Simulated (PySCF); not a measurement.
# C5H12O (2-pentanol): levels of theory compared

Wanted: a comparison of 6 runs (HF/3-21G, B2PLYP/6-31G*, B3LYP/6-31G*, M06-2X/6-31G*, PBE0/6-31G*, SCS-MP2/6-31G*) of C5H12O (2-pentanol). 

The calculation is run with PySCF 2.14.0.

2 further runs of the same task are left out: 2 set aside as unsound or not needed.

## (1) The system as given

The species is C5H12O (18 atoms), meant as a singlet with charge 0. As SMILES, `CCCC(C)O`. Geometry: relaxed at GFN2-xTB. This is one conformer, not always the lowest.

Some bond lengths: C1–C2 1.524 Å, C2–C3 1.526 Å, C3–C4 1.534 Å, C4–C5 1.524 Å, C4–O6 1.416 Å, C1–H7 1.087 Å, C1–H8 1.088 Å, C1–H9 1.088 Å, C2–H10 1.093 Å, C2–H11 1.091 Å, C3–H12 1.092 Å, C3–H13 1.095 Å, C4–H14 1.105 Å, C5–H15 1.086 Å, C5–H16 1.087 Å, C5–H17 1.085 Å. Some angles: C1–C2–C3 111.4°, C2–C3–C4 113.6°, C3–C4–C5 112.6°, C3–C4–O6 110.8°, C5–C4–O6 106.6°, C1–C2–H10 109.5°, C1–C2–H11 109.1°, C3–C2–H10 109.2°, C3–C2–H11 109.8°, C2–C1–H7 110.6°.

## (2) A single-point energy at HF/3-21G (run 1)

Contents of calc.py:

```python
from pyscf import gto

mol = gto.M(
    atom='''
C   -1.014220   2.323360   0.026950
C   -0.644360   0.927450   0.514470
C    0.395820   0.277740  -0.393610
C    0.879150  -1.090140   0.106360
C   -0.203230  -2.160030   0.024320
O    1.965970  -1.554770  -0.674010
H   -1.751970   2.775410   0.685360
H   -0.137000   2.966370   0.002460
H   -1.431880   2.277390  -0.976320
H   -0.246720   0.990280   1.530420
H   -1.543480   0.310750   0.546460
H   -0.012120   0.159460  -1.399890
H    1.262000   0.944470  -0.465020
H    1.204390  -0.988430   1.157150
H    0.223110  -3.120410   0.300250
H   -0.575300  -2.229230  -0.994170
H   -1.023480  -1.929700   0.696640
H    2.653320  -0.879970  -0.687810
''',
    spin=0,
    verbose=4,
    max_memory=1860,
    basis='3-21g',
)

myscf = mol.RHF()
myscf.conv_tol = 1e-10
myscf.kernel()
if not myscf.converged:
    myscf = myscf.newton().run(myscf.mo_coeff, myscf.mo_occ)

etot = myscf.e_tot
print('E = %.10f Eh' % etot)
```

Started as:

```console
OMP_NUM_THREADS=1 python calc.py
```

The log of the run:

```text
PySCF version 2.14.0

[... 72 lines left out ...]
converged SCF energy = -269.684412841287
E = -269.6844128413 Eh
```

Wall time 0.88 s (1 thread of Intel Xeon 6975P-C (Granite Rapids), shared host); peak memory 0.15 GiB.

## (3) A single-point energy at B2PLYP/6-31G(d) (spherical functions) (run 2)

Contents of start.xyz:

```xyz
18
C5H12O
C     -1.014220     2.323360     0.026950
C     -0.644360     0.927450     0.514470
C      0.395820     0.277740    -0.393610
C      0.879150    -1.090140     0.106360
C     -0.203230    -2.160030     0.024320
O      1.965970    -1.554770    -0.674010
H     -1.751970     2.775410     0.685360
H     -0.137000     2.966370     0.002460
H     -1.431880     2.277390    -0.976320
H     -0.246720     0.990280     1.530420
H     -1.543480     0.310750     0.546460
H     -0.012120     0.159460    -1.399890
H      1.262000     0.944470    -0.465020
H      1.204390    -0.988430     1.157150
H      0.223110    -3.120410     0.300250
H     -0.575300    -2.229230    -0.994170
H     -1.023480    -1.929700     0.696640
H      2.653320    -0.879970    -0.687810
```

Contents of calc.py:

```python
from pyscf import gto, dft, mp

mol = gto.Mole()
mol.atom = 'start.xyz'
mol.verbose = 4
mol.max_memory = 1860
mol.basis = '6-31g*'
mol.build()

calc0 = dft.RKS(mol)
calc0.xc = '0.53*HF + 0.47*B88, 0.73*LYP'
calc0.grids.level = 5
calc0.conv_tol = 1e-10
calc0.kernel()
if not calc0.converged:
    calc0 = calc0.newton().run(calc0.mo_coeff, calc0.mo_occ)

pt = mp.MP2(calc0, frozen=6).run()
energy = calc0.e_tot + 0.27 * pt.e_corr
print('PT2 part  %.8f' % (0.27 * pt.e_corr))
print(f'total energy: {energy:.8f} hartree')
```

Started as:

```console
OMP_NUM_THREADS=1 python calc.py
```

The log of the run:

```text
PySCF version 2.14.0

[... 88 lines left out ...]
converged SCF energy = -272.361932893403
[... 1 line left out ...]
******** <class 'pyscf.mp.mp2.RMP2'> ********
nocc = 19, nmo = 102
frozen orbitals 6
E(RMP2) = -273.369069559599  E_corr = -1.00713666619565
E(SCS-RMP2) = -273.35809711092  E_corr = -0.996164217517027
E_corr(same-spin) = -0.245076671443565
E_corr(oppo-spin) = -0.762059994752088
PT2 part  -0.27192690
total energy: -272.63385979 hartree
```

Run time: 26 s. Hardware: 1 thread of Intel Xeon 6975P-C (Granite Rapids), shared host; peak memory 0.59 GiB.

Runs 3 to 5 aren't shown in full; the table further down has their settings and results.

## (4) A single-point energy at SCS-MP2/6-31G(d) (spherical functions) (run 6)

Contents of run.py:

```python
from pyscf import gto, scf, mp

system = gto.M(
    atom='''
C     -1.916598     4.390514     0.050928
C     -1.217664     1.752626     0.972207
C      0.747991     0.524853    -0.743815
C      1.661353    -2.060066     0.200991
C     -0.384049    -4.081865     0.045958
O      3.715145    -2.938089    -1.273694
H     -3.310743     5.244765     1.295143
H     -0.258892     5.605627     0.004649
H     -2.705861     4.303643    -1.844977
H     -0.466233     1.871358     2.892075
H     -2.916754     0.587232     1.032660
H     -0.022903     0.301336    -2.645409
H      2.384834     1.784790    -0.878760
H      2.275967    -1.867862     2.186697
H      0.421617    -5.896720     0.567390
H     -1.087159    -4.212634    -1.878709
H     -1.934097    -3.646605     1.316459
H      5.014048    -1.662902    -1.299773
''',
    spin=0,
    verbose=3,
    basis='6-31g*',
    max_memory=1860,
    charge=0,
    unit='bohr',
)

mf = scf.RHF(system)
mf.conv_tol = 1e-10
mf.kernel()
if not mf.converged:
    mf = mf.newton().run(mf.mo_coeff, mf.mo_occ)

pt = mp.MP2(mf, frozen=6).run()
etot = mf.e_tot + 1.2 * pt.e_corr_os + pt.e_corr_ss / 3
print('Final energy', etot)
```

Started as:

```console
OMP_NUM_THREADS=1 python run.py
```

The log of the run:

```text
converged SCF energy = -271.180412554321
E(RMP2) = -272.009577542909  E_corr = -0.829164988588104
E(SCS-RMP2) = -272.00090208635  E_corr = -0.820489532029163
Final energy -272.0009020863501
```

Wall time 3.6 s (1 thread of Intel Xeon 6975P-C (Granite Rapids), shared host); peak memory 0.34 GiB.

## (5) Overview of the runs

| run | level | frozen core orbitals | integration grid | energy (Eh) | dipole moment (D) of the reference | HOMO energy (eV) | LUMO energy (eV) | wall time |
| --- | --- | --- | --- | --- | --- | --- | --- | --- |
| 1 | HF/3-21G | – | – | -269.684413 | 1.93 | -11.18 | 6.86 | 0.88 s |
| 2 | B2PLYP/6-31G* (spherical functions) | 6 | 5 | -272.633860 | 1.66 | -8.86 | 3.72 | 26 s |
| 3 | B3LYP/6-31G* (spherical functions) | – | 5 | -272.973607 | 1.56 | -6.96 | 2.15 | 27 s |
| 4 | M06-2X/6-31G* (spherical functions) | – | 5 | -272.833244 | 1.62 | -8.89 | 3.31 | 46 s |
| 5 | PBE0/6-31G* (spherical functions) | – | 5 | -272.645318 | 1.59 | -7.26 | 2.51 | 26 s |
| 6 | SCS-MP2/6-31G* (spherical functions) | 6 | – | -272.000902 | 1.78 | -11.43 | 6.00 | 3.6 s |

## (6) What came out

| quantity | value |
| --- | --- |
| run 6: total energy | -272.00090 Eh |
| run 6: dipole moment (Hartree–Fock density) | 1.78 D |
| run 6: HOMO energy (Hartree–Fock orbitals) | -11.43 eV |
| run 6: LUMO energy (Hartree–Fock orbitals) | 6.00 eV |
| run 6: HOMO–LUMO gap (Hartree–Fock orbitals) | 17.43 eV |
| run 6: correlation energy (6 core orbitals frozen) | -820.5 mEh |

What this shows: Over runs 1, 2, 3, 4, 5 the dipole moment (its size) runs from 1.56 D (B3LYP/6-31G*) to 1.93 D (HF/3-21G). The two ends differ in method and basis. Over runs 1, 2, 3, 4, 5 the HOMO–LUMO gap runs from 9.10 eV (B3LYP/6-31G*) to 18.04 eV (HF/3-21G). Totals of different functionals can't be ranked against each other. All runs together took 2.2 min, the longest 46 s.
